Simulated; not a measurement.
Input file:

```yaml
crystal:
  periodic: [false, false, false]
  atoms:
    - {symbol: Zr, position_ang: [0.000000, 0.000000, 0.000000]}
    - {symbol: Si, position_ang: [0.000000, 0.000000, 2.390400]}
basis:
  gaussian: {orbitals: def2-SVP}
total_charge: 1
magnetization: {spin_polarized: true, initial_magnetization: 1}
correlation: {method: ccsdt_q, electrons: outside_noble_gas}
```

```sh
$ dft run in.yaml --threads 1 --pin off --events-out ev --progress --plain --max-ram 2816MiB --backend cpu
```

Log:

```
799 factors; integrals over basis functions are off by at most 1.9e-7 eV
mean field evaluation 1: about -9107.9323 eV, gradient 2.5e1 eV
mean field evaluation 2: about -9107.9643 eV, gradient 2.5e1 eV
mean field evaluation 4: about -9114.1162 eV, gradient 3.1e0 eV
mean field evaluation 8: about -9114.5952 eV, gradient 5.5e-1 eV
mean field evaluation 16: about -9114.7794 eV, gradient 1.3e0 eV
mean field evaluation 32: about -9115.9509 eV, gradient 3.8e-1 eV
mean field evaluation 64: about -9099.0736 eV, gradient 8.2e1 eV
mean field evaluation 96: about -9115.7293 eV, gradient 1.4e-1 eV
mean field evaluation 128: about -9113.9860 eV, gradient 3.4e0 eV
mean field evaluation 160: about -9114.8831 eV, gradient 3.3e-4 eV
...
mean field -9115.97002899 eV, -335.0057195389 hartree, gradient 1.8e-6 eV, S^2 2.339641; 42 other end points of the search recorded, 0 dependent functions left out
determinant -9115.97002899 eV, -335.0057195389 hartree, with singles and doubles -9119.24559959 eV, -335.1260945384 hartree
determinant -9115.93613550 eV, -335.0044739760 hartree, with singles and doubles -9119.14208737 eV, -335.1222905342 hartree
determinant -9115.87045540 eV, -335.0020602769 hartree, with singles and doubles -9118.87352819 eV, -335.1124211664 hartree
determinant -9115.83090182 eV, -335.0006067099 hartree, with singles and doubles -9119.10889592 eV, -335.1210707710 hartree
determinant -9115.81291368 eV, -334.9999456578 hartree, with singles and doubles -9119.14462317 eV, -335.1223837233 hartree
determinant -9115.77402113 eV, -334.9985163830 hartree, with singles and doubles -9119.01040289 eV, -335.1174512191 hartree
determinant -9115.70714928 eV, -334.9960588877 hartree, with singles and doubles -9118.98798614 eV, -335.1166274188 hartree
determinant -9115.60115528 eV, -334.9921636801 hartree, with singles and doubles -9118.88465311 eV, -335.1128299996 hartree
determinant -9115.54097199 eV, -334.9899519852 hartree, with singles and doubles -9118.57956823 eV, -335.1016183373 hartree
determinant -9115.53900235 eV, -334.9898796021 hartree, with singles and doubles -9118.79040032 eV, -335.1093662738 hartree
determinant -9115.47827774 eV, -334.9876480137 hartree, with singles and doubles -9119.06948312 eV, -335.1196223775 hartree
determinant -9115.44792587 eV, -334.9865326030 hartree, with singles and doubles -9118.95488869 eV, -335.1154111098 hartree
determinant -9115.35820244 eV, -334.9832353278 hartree, with singles and doubles -9119.06195914 eV, -335.1193458762 hartree
determinant -9115.25703727 eV, -334.9795175766 hartree, with singles and doubles -9118.79190655 eV, -335.1094216267 hartree
determinant -9115.25285773 eV, -334.9793639813 hartree, with singles and doubles -9118.88763258 eV, -335.1129394932 hartree
determinant -9114.99740558 eV, -334.9699762878 hartree, with singles and doubles -9118.78858357 eV, -335.1092995094 hartree
determinant -9114.88310366 eV, -334.9657757698 hartree, with singles and doubles -9118.56970853 eV, -335.1012560000 hartree
determinant -9114.85518433 eV, -334.9647497534 hartree, with singles and doubles -9118.13446582 eV, -335.0852611253 hartree
determinant -9114.31887486 eV, -334.9450407441 hartree, with singles and doubles -9118.02813923 eV, -335.0813536951 hartree
determinant -9114.17159851 eV, -334.9396284377 hartree, with singles and doubles -9118.11043823 eV, -335.0843781277 hartree
determinant -9115.97002899 eV, -335.0057195389 hartree, with singles and doubles -9119.37599859 eV, -335.1308866131 hartree
determinant -9115.93613550 eV, -335.0044739760 hartree, with singles and doubles -9119.20072207 eV, -335.1244453198 hartree
determinant -9115.87045540 eV, -335.0020602769 hartree, with singles and doubles -9118.92507801 eV, -335.1143155876 hartree
determinant -9115.83090182 eV, -335.0006067099 hartree, with singles and doubles -9119.28909216 eV, -335.1276928606 hartree
determinant -9115.81291368 eV, -334.9999456578 hartree, with singles and doubles -9119.28161528 eV, -335.1274180906 hartree
determinant -9115.77402113 eV, -334.9985163830 hartree, with singles and doubles -9119.05578730 eV, -335.1191190652 hartree
determinant -9115.70714928 eV, -334.9960588877 hartree, with singles and doubles -9119.03936697 eV, -335.1185156292 hartree
determinant -9115.60115528 eV, -334.9921636801 hartree, with singles and doubles -9118.91736637 eV, -335.1140321899 hartree
determinant -9115.53900235 eV, -334.9898796021 hartree, with singles and doubles -9118.92579152 eV, -335.1143418086 hartree
determinant -9115.47827774 eV, -334.9876480137 hartree, with singles and doubles -9119.25701002 eV, -335.1265138640 hartree
determinant -9115.44792587 eV, -334.9865326030 hartree, with singles and doubles -9119.00835111 eV, -335.1173758173 hartree
determinant -9115.35820244 eV, -334.9832353278 hartree, with singles and doubles -9119.12429340 eV, -335.1216366180 hartree
determinant -9115.25703727 eV, -334.9795175766 hartree, with singles and doubles -9118.85053767 eV, -335.1115762804 hartree
determinant -9115.25285773 eV, -334.9793639813 hartree, with singles and doubles -9118.94876841 eV, -335.1151861935 hartree
determinant -9114.99740558 eV, -334.9699762878 hartree, with singles and doubles -9118.82308723 eV, -335.1105674955 hartree
9 core orbitals not correlated: weight in the atoms' cores, before any rotation towards them, 0.997 or more for the frozen orbitals, at most 0.002 for the correlated occupied ones
reference -9115.97002899 eV, -335.0057195389 hartree; 4, 3 occupied and 36, 37 virtual orbitals, 799 factors
second order -2.33630117 eV of doubles, -0.00000000 eV of singles
...
cycle  49  -3.81286588 eV  change   -3.8e-7 eV  update   2.3e-7
cycle  50  -3.81286606 eV  change   -1.8e-7 eV  update   1.7e-7
cycle  51  -3.81286619 eV  change   -1.3e-7 eV  update   1.5e-7
cycle  52  -3.81286628 eV  change   -8.4e-8 eV  update   1.5e-7
cycle   1  -3.81286631 eV  update   1.7e-7
cycle   2  -3.81286637 eV  change   -5.5e-8 eV  update   1.3e-7
cycle   3  -3.81286644 eV  change   -7.3e-8 eV  update   1.2e-7
cycle   4  -3.81286666 eV  change   -2.2e-7 eV  update   1.1e-7
cycle   5  -3.81286700 eV  change   -3.3e-7 eV  update   9.1e-8
cycle   6  -3.81286729 eV  change   -2.9e-7 eV  update   7.1e-8
perturbative correction -0.06681783 eV, -0.0024555099 hartree
Total energy: -9119.84971411 eV, -335.1482953372 hartree
```

The determinant's ⟨S²⟩ is 2.34 against 0.75 for a pure state. The T1 diagnostic is 0.211, too large for the energy to be relied on.

Ran on 1 thread of AMD EPYC 7R13, shared host: 94 s wall, 0.3 GiB peak host memory.
